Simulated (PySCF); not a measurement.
System: zinc-blende CdTe. Method: G0W0@Hartree–Fock (GTH pseudopotentials, Gaussian basis, analytic continuation; PySCF).

The same calculation (at the measured cell, 34.012 Å³/atom) with different numerical settings; throughout: k mesh 2×2×2:

```csv
run,basis,gap over the k-points evaluated (eV)
1,DZ,2.562
2,TZ,2.726
3,QZ,2.833
```

In the column gap over the k-points evaluated (eV) the first row differs from the last by -0.271 and the next to last by -0.107.

The last row is no converged limit: other settings stay fixed.

Spin–orbit coupling is not included.
